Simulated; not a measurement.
`CCCC(CC)CC` + `CCCNC` → `CCCCNC` + `CCCC(C)CC`  (formal exchange of groups at a C–C bond)

Calculated with an electronic-structure code (gas phase, PBE0-D4/def2-TZVP geometries, no zero-point term in ΔE). CBS: MP2 limit from def2 TZ/QZ plus the TZ coupled-cluster correction, frozen cores. One conformer a species, not always the lowest.

`CCCC(CC)CC`:

Z-matrix (Å, degrees):
```
C
C 1 1.519
H 1 1.094 2 111.0
H 1 1.094 2 111.1 3 -119.5
H 1 1.093 2 111.7 3 120.2
C 2 1.520 1 112.5 3 59.5
H 2 1.097 1 109.7 3 -178.8
H 2 1.095 1 109.2 3 -63.0
C 6 1.527 2 115.0 1 174.5
H 6 1.098 2 109.3 1 -61.9
H 6 1.095 2 108.2 1 52.6
C 9 1.529 6 111.6 2 -177.7
C 9 1.532 6 113.0 2 56.0
H 9 1.100 6 107.2 2 -60.9
C 12 1.520 9 114.5 6 65.6
H 12 1.096 9 108.3 6 -172.7
H 12 1.096 9 109.5 6 -57.5
C 13 1.521 9 115.3 6 58.8
H 13 1.094 9 109.2 6 -64.4
H 13 1.096 9 108.0 6 -178.8
H 15 1.093 12 111.0 9 175.2
H 15 1.094 12 111.0 9 55.5
H 15 1.092 12 112.1 9 -64.9
H 18 1.093 13 111.9 9 58.7
H 18 1.093 13 111.8 9 -62.0
H 18 1.092 13 110.7 9 178.4
```

`CCCNC`:

Z-matrix (Å, degrees):
```
C
C 1 1.518
H 1 1.094 2 110.9
H 1 1.091 2 110.7 3 -119.1
H 1 1.092 2 111.4 3 120.0
C 2 1.522 1 113.2 3 61.2
H 2 1.095 1 110.3 3 -59.8
H 2 1.095 1 109.9 3 -175.9
N 6 1.451 2 112.7 1 60.3
H 6 1.095 2 108.7 1 -58.9
H 6 1.105 2 108.8 1 -174.9
C 9 1.446 6 114.0 2 75.0
H 9 1.010 6 109.6 2 -161.7
H 12 1.104 9 113.7 6 51.5
H 12 1.093 9 110.4 6 -69.3
H 12 1.092 9 109.6 6 172.9
```

`CCCCNC`:

Cartesian coordinates in Å:
```
C -0.712 1.148 -1.876
C -1.517 0.403 -0.825
C -1.041 0.650 0.602
C 0.395 0.236 0.872
N 0.614 -1.165 0.583
C 1.963 -1.597 0.862
H -1.141 1.010 -2.871
H 0.320 0.791 -1.914
H -0.687 2.223 -1.672
H -1.478 -0.669 -1.036
H -2.570 0.698 -0.895
H -1.701 0.118 1.299
H -1.142 1.714 0.845
H 1.076 0.816 0.240
H 0.654 0.495 1.915
H -0.044 -1.725 1.113
H 2.656 -1.089 0.184
H 2.298 -1.388 1.892
H 2.056 -2.670 0.682
```

`CCCC(C)CC`:

```xyz
23

C    -0.705   -3.190    0.632
C    -0.786   -1.886   -0.142
C     0.088   -0.797    0.458
C     0.137    0.511   -0.328
C    -1.228    1.181   -0.397
C     1.193    1.438    0.270
C     1.464    2.700   -0.532
H     0.319   -3.572    0.655
H    -1.026   -3.052    1.669
H    -1.338   -3.963    0.189
H    -0.484   -2.057   -1.183
H    -1.828   -1.554   -0.179
H     1.110   -1.184    0.553
H    -0.248   -0.584    1.482
H     0.451    0.271   -1.355
H    -1.975    0.532   -0.859
H    -1.582    1.434    0.608
H    -1.197    2.103   -0.981
H     0.888    1.708    1.290
H     2.127    0.875    0.375
H     0.592    3.356   -0.573
H     2.282    3.276   -0.092
H     1.746    2.458   -1.561
```

```json
{"level": "HF/def2-TZVPP", "ΔE (eV)": "-0.12"}
{"level": "CCSD(T)/def2-TZVPP", "ΔE (eV)": "-0.05"}
```

Q: What does CCSD(T)/CBS give? (Estimate.)

A: the program gave: -0.05 eV. The listed levels differ from it by -0.07, 0.00 eV.

Largest T1 diagnostic among the species: 0.009.

The D4 term adds +0.05 eV with B3LYP and +0.03 eV with PBE0; it sums over pairs of atoms, weighted by their polarisabilities, and B3LYP, whose exchange is more repulsive, gets the larger term. In def2-TZVPP, CCSD(T) changes the Hartree–Fock value by +0.07 eV (the triples alone add +0.01 eV) and MP2 changes it by +0.07 eV.

B3LYP here is the variant with VWN-RPA as its local correlation; programs differ in this.

CCSD(T)/CBS has its own doubt, a few kJ/mol and more with outer-core shells, so smaller differences from it don't rank the levels.

Wall-clock times of runs on species here (16 to 26 atoms): PBE0-D4/def2-TZVPP single point (4 runs), 1.6 to 7.5 s each on 2 to 6 threads, plus one NVIDIA H100 GPU for 3 of the runs; PBE0-D4/def2-TZVP relaxation (4 runs), 10 to 23 s each on 2 to 6 threads, plus one NVIDIA H100 GPU for 3 of the runs; CCSD(T)/def2-TZVPP single point (4 runs), 8 s to 5.9 min each on 2 to 6 threads, plus one NVIDIA H100 GPU for 3 of the runs; PBE0-D4/def2-TZVP vibrational analysis, 2.6 min on 4 threads. They ran on AMD EPYC 7R13 or Intel Xeon Platinum 8581C (where recorded). Some hosts and some GPUs were shared, so the times are rough. The program was a development build.
